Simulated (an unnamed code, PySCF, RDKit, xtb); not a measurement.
# C2H4FO+: from the formula to a structure, part 2 of 2

Only the formula C2H4FO+ is given (charge +1). Aim: find the structure of lowest free energy at 298.15 K, then its properties.

xtb, the unnamed code and PySCF; isolated molecules. The steps go on from the part before.

## (11) Putting it together

Energies in kcal/mol from c809a; G adds the thermal terms to the CCSD(T)/def2-TZVP energy. The columns left of the relaxed level are at the tight-binding geometries.

```
label     SMILES     spin  GFN2-xTB  HF/STO-3G  r2SCAN-D4/def2-SVP  PBE0-D3(BJ)/def2-SVP  HF/def2-TZVP  MP2/def2-TZVP  CCSD(T)/def2-TZVP     G  share at equilibrium     T1
c809a  C[C+](O)F  singlet       0.0        0.0                 0.0                   0.0           0.0            0.0                0.0   0.0                97.7 %  0.015
c575a  C[C+](O)F  singlet       6.8        1.8                 3.1                   2.2           1.9            2.1                2.0   2.2                 2.3 %  0.015
c929a   CO[CH+]F  singlet      17.8       10.7                23.0                  22.1          18.1           19.8               18.8  19.0               < 0.1 %  0.016
```

Lowest found: c809a, `C[C+](O)F`, a singlet of point group Cs. Bond lengths: C1–C2 1.451 Å, C2–F3 1.271 Å, C2–O4 1.255 Å, C1–H5 1.105 Å, C1–H6 1.096 Å, C1–H7 1.106 Å, O4–H8 0.983 Å. Angles: C1–C2–F3 119.6°, C1–C2–O4 122.8°, F3–C2–O4 117.6°, C2–C1–H5 108.3°, C2–C1–H6 111.4°, C2–C1–H7 108.3°, C2–O4–H8 115.4°, H5–C1–H6 111.4°, H5–C1–H7 105.9°, H6–C1–H7 111.4°.

```xyz
8

C     1.1865   -0.5636   -0.6595
C     0.2805   -0.8135    0.4459
F     0.1703    0.0480    1.3739
O    -0.4124   -1.8560    0.5342
H     0.8990    0.3922   -1.1347
H     1.1741   -1.3883   -1.3806
H     2.2000   -0.4038   -0.2477
H    -0.9889   -1.9136    1.3279
```

## (12) Density, orbitals and dipole (PBE0/def2-TZVPD)

The input, input.yaml:

```yaml
crystal:
  periodic: [false, false, false]
  atoms:
    - symbol: C
      position_ang: [1.186522, -0.563636, -0.659506]
    - symbol: C
      position_ang: [0.280464, -0.813534, 0.445889]
    - symbol: F
      position_ang: [0.170265, 0.047996, 1.373926]
    - symbol: O
      position_ang: [-0.412400, -1.855951, 0.534194]
    - symbol: H
      position_ang: [0.898978, 0.392172, -1.134733]
    - symbol: H
      position_ang: [1.174094, -1.388314, -1.380564]
    - symbol: H
      position_ang: [2.200021, -0.403782, -0.247733]
    - symbol: H
      position_ang: [-0.988871, -1.913640, 1.327863]
basis:
  gaussian:
    orbitals: def2-TZVPD
total_charge: 1
hamiltonian:
  xc: {name: PBE0}
output: {forces: true, orbitals: {seedname: orbitals}}
```

Started as:

```console
dft run input.yaml --threads 1 --pin off --max-ram 2610MiB --events-out events.jsonl --progress --plain --runs-dir runs
```

Output, shortened:

```text
Warning: RAYON_NUM_THREADS=1 ignored (pool sized by the plan → 1); use --threads N
Functional definition: PBE0
  name "PBE0"
[...]
933 factors; their error is unknown
[...]
mean field -6890.67258667 eV, -253.2275468945 hartree, gradient 1.4e-5 eV, S^2 0.000000; 0 other end points of the search recorded, 0 dependent functions left out
[...]
reference -6890.67261779 eV, -253.2275480380 hartree; 16, 16 occupied and 174, 174 virtual orbitals, 933 factors
Total energy: -6890.67261779 eV, -253.2275480380 hartree
Atom 0 at     1.186522    -0.563636    -0.659506 Å, force     0.130205     0.018390    -0.175305 eV/Å
Atom 1 at     0.280464    -0.813534     0.445889 Å, force     0.032483    -0.050148    -0.090903 eV/Å
Atom 2 at     0.170265     0.047996     1.373926 Å, force    -0.000880     0.082053     0.074339 eV/Å
Atom 3 at    -0.412400    -1.855951     0.534194 Å, force    -0.067143    -0.053217     0.050038 eV/Å
Atom 4 at     0.898978     0.392172    -1.134733 Å, force     0.051575    -0.215337     0.115157 eV/Å
Atom 5 at     1.174094    -1.388314    -1.380564 Å, force     0.000696     0.217005     0.193901 eV/Å
Atom 6 at     2.200021    -0.403782    -0.247733 Å, force    -0.233352    -0.041005    -0.078543 eV/Å
Atom 7 at    -0.988871    -1.913640     1.327863 Å, force     0.086415     0.042259    -0.088684 eV/Å
Dipole moment:    -0.038485    -0.144132    -0.071304 e Å
```

Run time: 5.1 s. Hardware: 1 thread of Arm Neoverse V2, shared host.

## (13) Frequencies after a tight-binding relaxation (GFN2-xTB)

The input, start.xyz:

```xyz
8
c809a
C      1.186522    -0.563636    -0.659506
C      0.280464    -0.813534     0.445889
F      0.170265     0.047996     1.373926
O     -0.412400    -1.855951     0.534194
H      0.898978     0.392172    -1.134733
H      1.174094    -1.388314    -1.380564
H      2.200021    -0.403782    -0.247733
H     -0.988871    -1.913640     1.327863
```

Started as:

```console
xtb start.xyz --gfn 2 --ohess tight --chrg 1
```

Output, shortened:

```text
* xtb version 6.7.1
[...]
          :  # basis functions                  20          :
[...]
          :  # electrons                        24          :
[...]
          :  Hamiltonian                  GFN2-xTB          :
[...]
          :  net charge                          1          :
          :  unpaired electrons                  0          :
[...]
   *** convergence criteria satisfied after 10 iterations ***
[...]
   *** GEOMETRY OPTIMIZATION CONVERGED AFTER 7 ITERATIONS ***
[...]
   *** convergence criteria satisfied after 3 iterations ***
[...]
         ::                     SUMMARY                     ::
         :::::::::::::::::::::::::::::::::::::::::::::::::::::
         :: total energy             -14.630232393444 Eh    ::
         :: gradient norm              0.000115861028 Eh/a0 ::
         :: HOMO-LUMO gap              4.603441317673 eV    ::
         ::.................................................::
         :: SCC energy               -14.759361824158 Eh    ::
         :: -> isotropic ES            0.139369450524 Eh    ::
         :: -> anisotropic ES         -0.006410139615 Eh    ::
         :: -> anisotropic XC         -0.001118882771 Eh    ::
         :: -> dispersion             -0.002073034892 Eh    ::
         :: repulsion energy           0.129129430715 Eh    ::
         :: add. restraining           0.000000000000 Eh    ::
         :: total charge               1.000000000000 e     ::
         :::::::::::::::::::::::::::::::::::::::::::::::::::::
[...]
        12        2.0000           -0.7156958             -19.4751 (HOMO)
        13                         -0.5465225             -14.8716 (LUMO)
[...]
     #   Z          covCN         q      C6AA      α(0)
     1   6          3.754    -0.176    24.004     6.986
     2   6          2.619     0.411    20.087     7.330
     3   9          0.787    -0.076    10.035     3.742
     4   8          1.659    -0.164    16.792     5.532
     5   1          0.923     0.206     1.067     1.615
     6   1          0.925     0.170     1.263     1.757
     7   1          0.923     0.207     1.066     1.615
     8   1          0.802     0.423     0.445     1.048
[...]
          | TOTAL ENERGY              -14.630232393444 Eh   |
          | TOTAL ENTHALPY            -14.567354115746 Eh   |
          | TOTAL FREE ENERGY         -14.599814556097 Eh   |
          | GRADIENT NORM               0.000115831996 Eh/α |
[...]
```

## (14) Electronic excitations (TD-CAM-B3LYP/def2-SVPD)

An in-house driver calls PySCF's response routines at TD-CAM-B3LYP/def2-SVPD; it has no typed input.

Output:

```text
coarse grid: 6824 points
cycle   1  E = -252.9556211278  dE =  1.070e+00  |g| = 7.546e-01  |ddm| = 3.497e+00
cycle   2  E = -252.9244161470  dE =  3.120e-02  |g| = 9.309e-01  |ddm| = 1.468e+00
cycle   3  E = -253.0744464776  dE = -1.500e-01  |g| = 9.007e-02  |ddm| = 8.670e-01
cycle   4  E = -253.0757272348  dE = -1.281e-03  |g| = 3.503e-02  |ddm| = 1.057e-01
cycle   5  E = -253.0759299855  dE = -2.028e-04  |g| = 1.304e-02  |ddm| = 3.715e-02
cycle   6  E = -253.0759556882  dE = -2.570e-05  |g| = 3.568e-03  |ddm| = 1.054e-02
cycle   7  E = -253.0759579714  dE = -2.283e-06  |g| = 4.887e-04  |ddm| = 4.195e-03
final grid: 66720 points
cycle   8  E = -253.1181657324  dE = -1.808e-05  |g| = 2.342e-03  |ddm| = 3.500e-02
cycle   9  E = -253.1181661031  dE = -3.707e-07  |g| = 2.092e-03  |ddm| = 6.706e-03
cycle  10  E = -253.1181670186  dE = -9.155e-07  |g| = 3.636e-04  |ddm| = 2.423e-03
cycle  11  E = -253.1181670364  dE = -1.784e-08  |g| = 1.311e-04  |ddm| = 3.236e-04
cycle  12  E = -253.1181670397  dE = -3.298e-09  |g| = 2.972e-05  |ddm| = 1.621e-04
cycle  13  E = -253.1181670399  dE = -1.569e-10  |g| = 1.234e-05  |ddm| = 2.978e-05
converged SCF energy = -253.1181670399

Static polarisability (au): isotropic 26.914, principal 20.778 26.495 33.470

Singlet excitations
state   eV       nm        f      main configurations
  1   7.7840    159.3   0.00183   H-1->L 0.90
  2   8.5297    145.4   0.24591   H->L 0.96
  3   8.5335    145.3   0.01551   H-2->L 0.93
  4   8.6427    143.5   0.00000   H-4->L 0.93
  5   9.8521    125.8   0.11144   H-3->L 0.94
  6  11.5695    107.2   0.00190   H-5->L 0.91
  7  11.6381    106.5   0.00320   H->L+1 0.74, H-3->L+1 0.15
  8  11.8775    104.4   0.01587   H-1->L+1 0.76, H-4->L+1 0.13

Triplet excitations (Tamm-Dancoff, eV): 6.9555 7.5149 7.6574
```

The roots found:

```
excited state  energy (eV)  strength
            1        7.784    0.0018
            2        8.530    0.2459
            3        8.534    0.0155
            4        8.643    0.0000
            5        9.852    0.1114
            6       11.569    0.0019
            7       11.638    0.0032
            8       11.877    0.0159
```

## (15) NMR shieldings (GIAO PBE0/pcSseg-1)

An in-house driver calls PySCF's response routines at GIAO PBE0/pcSseg-1; it has no typed input.

Output:

```text
coarse grid: 6824 points
cycle   1  E = -252.9549210230  dE =  1.014e+00  |g| = 7.256e-01  |ddm| = 2.324e+00
cycle   2  E = -252.8437565617  dE =  1.112e-01  |g| = 1.105e+00  |ddm| = 8.987e-01
cycle   3  E = -253.0536198402  dE = -2.099e-01  |g| = 1.160e-01  |ddm| = 5.226e-01
cycle   4  E = -253.0556832866  dE = -2.063e-03  |g| = 5.772e-02  |ddm| = 8.845e-02
cycle   5  E = -253.0562122992  dE = -5.290e-04  |g| = 1.435e-02  |ddm| = 3.167e-02
cycle   6  E = -253.0562410595  dE = -2.876e-05  |g| = 4.123e-03  |ddm| = 9.668e-03
cycle   7  E = -253.0562442508  dE = -3.191e-06  |g| = 3.702e-04  |ddm| = 2.456e-03
final grid: 66720 points
cycle   8  E = -253.0932675562  dE = -1.240e-05  |g| = 7.934e-03  |ddm| = 1.343e-02
cycle   9  E = -253.0932507448  dE =  1.681e-05  |g| = 1.251e-02  |ddm| = 1.008e-02
cycle  10  E = -253.0932794299  dE = -2.869e-05  |g| = 1.127e-03  |ddm| = 6.193e-03
cycle  11  E = -253.0932796774  dE = -2.474e-07  |g| = 1.880e-04  |ddm| = 6.473e-04
cycle  12  E = -253.0932796811  dE = -3.719e-09  |g| = 9.635e-05  |ddm| = 1.229e-04
cycle  13  E = -253.0932796824  dE = -1.358e-09  |g| = 1.178e-05  |ddm| = 4.950e-05
cycle  14  E = -253.0932796825  dE = -2.558e-11  |g| = 3.599e-06  |ddm| = 9.385e-06
converged SCF energy = -253.0932796825

GIAO shielding tensors (ppm)
atom      isotropic    diamagn.    paramagn.     s11        s22        s33       span
  0 C      162.852     250.848     -87.996    139.823    159.619    189.114     49.291
  1 C      -21.785     253.314    -275.098   -124.551     -5.218     64.414    188.965
  2 F       87.295     472.839    -385.544   -145.371    116.674    290.581    435.952
  3 O       63.759     387.917    -324.159   -119.613     93.392    217.497    337.110
  4 H       27.435      27.476      -0.041     23.775     25.030     33.500      9.725
  5 H       27.661      25.982       1.679     23.363     26.019     33.601     10.238
  6 H       27.433      24.809       2.624     23.779     25.019     33.501      9.723
  7 H       21.254      27.339      -6.086     17.329     18.047     28.386     11.057
```

Isotropic shieldings, averaged over atoms that the bond graph makes equivalent (absolute, not shifts):

```
     atoms  shielding (ppm)
        C1            162.9
        C2            -21.8
        F3             87.3
        O4             63.8
H5, H6, H7            27.51
        H8            21.25
```

## (16) One electron fewer at the same geometry (PBE0/def2-TZVPD)

Changes to input.yaml since step 12:

```diff
@@ -20,7 +20,5 @@
 basis:
-  gaussian:
-    orbitals: def2-TZVPD
-total_charge: 1
-hamiltonian:
-  xc: {name: PBE0}
-output: {forces: true, orbitals: {seedname: orbitals}}
+  gaussian: {orbitals: def2-TZVPD}
+total_charge: 2
+magnetization: {spin_polarized: true, initial_magnetization: 1}
+hamiltonian: {xc: pbe0}
```

Started as:

```console
dft run input.yaml --threads 1 --pin off --max-ram 2610MiB --events-out events.jsonl --progress --plain --runs-dir runs
```

Output:

```text
Warning: RAYON_NUM_THREADS=1 ignored (pool sized by the plan → 1); use --threads N
Functional definition: PBE0
  name "PBE0"
  parameter a = 0.25
  parameter kappa = 0.804
  parameter beta = 0.06672455060314922
  exchange = (1 - a)*pbe_x(kappa = kappa, mu = beta*pi^2/3) + a*exact_x
  correlation = pbe_c(beta = beta)
933 factors; their error is unknown
mean field evaluation 1: about -6855.4455 eV, gradient 6.9e1 eV
mean field evaluation 2: about -6834.0635 eV, gradient 1.0e2 eV
mean field evaluation 4: about -6869.9352 eV, gradient 6.2e0 eV
mean field evaluation 8: about -6870.1495 eV, gradient 1.3e0 eV
mean field evaluation 16: about -6870.1676 eV, gradient 9.5e-4 eV
mean field evaluation 32: about -6870.1676 eV, gradient 4.2e-6 eV
mean field -6870.16756299 eV, -252.4740011730 hartree, gradient 4.2e-6 eV, S^2 0.774364; 6 other end points of the search recorded, 0 dependent functions left out
reference -6870.16758944 eV, -252.4740021449 hartree; 16, 15 occupied and 174, 175 virtual orbitals, 933 factors
Total energy: -6870.16758944 eV, -252.4740021449 hartree
```

It took 24 s on 1 thread of Arm Neoverse V2, shared host; peak memory 0.54 GiB.

Difference from the parent: 20.51 eV.

## (17) One electron more at the same geometry (PBE0/def2-TZVPD)

The input, input.yaml:

```yaml
basis:
  gaussian:
    orbitals: def2-TZVPD
crystal:
  periodic: [false, false, false]
  atoms:
    - {symbol: C, position_ang: [1.186522, -0.563636, -0.659506]}
    - {symbol: C, position_ang: [0.280464, -0.813534, 0.445889]}
    - {symbol: F, position_ang: [0.170265, 0.047996, 1.373926]}
    - {symbol: O, position_ang: [-0.412400, -1.855951, 0.534194]}
    - {symbol: H, position_ang: [0.898978, 0.392172, -1.134733]}
    - {symbol: H, position_ang: [1.174094, -1.388314, -1.380564]}
    - {symbol: H, position_ang: [2.200021, -0.403782, -0.247733]}
    - {symbol: H, position_ang: [-0.988871, -1.913640, 1.327863]}
magnetization:
  spin_polarized: true
  initial_magnetization: 1
hamiltonian:
  xc: {name: PBE0}
scf:
  lower_state_search: "off"
```

Started as:

```console
dft run input.yaml --threads 1 --pin off --max-ram 2610MiB --events-out events.jsonl --progress --plain --runs-dir runs
```

Output, shortened:

```text
Warning: RAYON_NUM_THREADS=1 ignored (pool sized by the plan → 1); use --threads N
Functional definition: PBE0
  name "PBE0"
[...]
933 factors; their error is unknown
[...]
mean field -6896.50050949 eV, -253.4417191079 hartree, gradient 6.6e-6 eV, S^2 0.754715; 0 other end points of the search recorded, 0 dependent functions left out
reference -6896.50055064 eV, -253.4417206200 hartree; 17, 16 occupied and 173, 174 virtual orbitals, 933 factors
Total energy: -6896.50055064 eV, -253.4417206200 hartree
Checks for a lower state left out: stability, starts, cluster_reference, orbital_swaps, neighbouring_geometries, increment
```

It took 4.8 s on 1 thread of Arm Neoverse V2, shared host.

Parent less the species with the added electron: 5.83 eV.

## (18) The triplet at the same geometry (PBE0/def2-TZVPD)

The input, input.yaml:

```yaml
crystal:
  periodic: [false, false, false]
  atoms:
    - symbol: C
      position_ang: [1.186522, -0.563636, -0.659506]
    - symbol: C
      position_ang: [0.280464, -0.813534, 0.445889]
    - symbol: F
      position_ang: [0.170265, 0.047996, 1.373926]
    - symbol: O
      position_ang: [-0.412400, -1.855951, 0.534194]
    - symbol: H
      position_ang: [0.898978, 0.392172, -1.134733]
    - symbol: H
      position_ang: [1.174094, -1.388314, -1.380564]
    - symbol: H
      position_ang: [2.200021, -0.403782, -0.247733]
    - symbol: H
      position_ang: [-0.988871, -1.913640, 1.327863]
basis:
  gaussian: {orbitals: def2-TZVPD}
total_charge: 1
magnetization: {spin_polarized: true, initial_magnetization: 2}
hamiltonian: {xc: pbe0}
```

Started as:

```console
dft run input.yaml --threads 1 --pin off --max-ram 2610MiB --events-out events.jsonl --progress --plain --runs-dir runs
```

Output:

```text
Warning: RAYON_NUM_THREADS=1 ignored (pool sized by the plan → 1); use --threads N
Functional definition: PBE0
  name "PBE0"
  parameter a = 0.25
  parameter kappa = 0.804
  parameter beta = 0.06672455060314922
  exchange = (1 - a)*pbe_x(kappa = kappa, mu = beta*pi^2/3) + a*exact_x
  correlation = pbe_c(beta = beta)
933 factors; their error is unknown
mean field evaluation 1: about -6873.7885 eV, gradient 5.3e1 eV
mean field evaluation 2: about -6863.7995 eV, gradient 7.3e1 eV
mean field evaluation 4: about -6882.6694 eV, gradient 1.5e1 eV
mean field evaluation 8: about -6883.6623 eV, gradient 5.6e-1 eV
mean field evaluation 16: about -6883.6690 eV, gradient 4.5e-3 eV
mean field evaluation 32: about -6883.5515 eV, gradient 7.9e-1 eV
mean field -6883.66897731 eV, -252.9701689979 hartree, gradient 1.4e-5 eV, S^2 2.008035; 6 other end points of the search recorded, 0 dependent functions left out
reference -6883.66901159 eV, -252.9701702577 hartree; 17, 15 occupied and 173, 175 virtual orbitals, 933 factors
Total energy: -6883.66901159 eV, -252.9701702577 hartree
```

Wall time 21 s (1 thread of Arm Neoverse V2, shared host); peak memory 0.55 GiB.

It lies 7.00 eV above the singlet.

## (19) Stability of the closed-shell solution (PBE0/def2-SVP)

The input, job.py:

```python
# C[C+](O)F
from pyscf import gto, dft

mol = gto.M(
    atom='''
C        1.186522      -0.563636      -0.659506
C        0.280464      -0.813534       0.445889
F        0.170265       0.047996       1.373926
O       -0.412400      -1.855951       0.534194
H        0.898978       0.392172      -1.134733
H        1.174094      -1.388314      -1.380564
H        2.200021      -0.403782      -0.247733
H       -0.988871      -1.913640       1.327863
''',
    charge=1,
    max_memory=1860,
    spin=0,
    basis='def2-svp',
    verbose=3,
)

mf = dft.RKS(mol)
mf.xc = 'pbe0'
mf = mf.density_fit(auxbasis='def2-universal-jkfit')
mf.max_cycle = 100
mf.grids.level = 3
mf.kernel()
if not mf.converged:
    mf = mf.newton().run(mf.mo_coeff, mf.mo_occ)

e_final = mf.e_tot
print('E = %.10f Eh' % e_final)
mo_i, mo_e, stable_i, stable_e = mf.stability(internal=True, external=True, return_status=True)
print('stable: internal', stable_i, 'external', stable_e)
```

Started as:

```console
OMP_NUM_THREADS=1 python job.py
```

Output:

```text
converged SCF energy = -252.931243379147
E = -252.9312433791 Eh
<class 'pyscf.df.df_jk.DFRKS'> wavefunction is stable in the internal stability analysis
<class 'pyscf.df.df_jk.DFRKS'> wavefunction is stable in the real -> complex stability analysis
<class 'pyscf.df.df_jk.DFRKS'> wavefunction is stable in the RHF/RKS -> UHF/UKS stability analysis
stable: internal True external True
```

## (20) Results

This closing draws on all 2 parts.

| quantity | value |
| --- | --- |
| lowest structure found | C[C+](O)F, singlet, Cs |
| next finalist | C[C+](O)F, singlet, 2.2 kcal/mol higher in G |
| share at equilibrium, among the finalists | 97.7 % |
| funnel | 18 starts, 16 minima at GFN2-xTB, 16 screening runs, 3 relaxed, 3 ranked |
| harmonic wavenumbers, lowest and highest (PBE0-D3(BJ)/def2-SVP) | 99 and 3654 cm⁻¹ |
| rotational constants, same geometry | 0.3747, 0.3098, 0.1751 cm⁻¹ |
| HOMO energy (PBE0/def2-TZVPD) | -17.81 eV |
| LUMO energy (PBE0/def2-TZVPD) | -8.33 eV |
| HOMO–LUMO gap (PBE0/def2-TZVPD) | 9.48 eV |
| lowest excitation (TD-CAM-B3LYP/def2-SVPD) | 7.78 eV (f = 0.002) |
| lowest triplet excitation, same level, Tamm-Dancoff | 6.96 eV |
| vertical ionisation energy | 20.51 eV |
| vertical recombination energy (electron added) | 5.83 eV |
| vertical triplet less singlet | +7.00 eV |

`C[C+](O)F` comes out lowest. The next finalist is drawn with the same bonds. GFN2-xTB, HF/STO-3G, r2SCAN-D4/def2-SVP, PBE0-D3(BJ)/def2-SVP, HF/def2-TZVP and MP2/def2-TZVP already put its bonding pattern lowest among the structures in one piece. The search is not exhaustive (a finite list of starts, one conformer a finalist), so a lower isomer can't be ruled out. Patterns outside the rules of the enumeration were met only by chance.
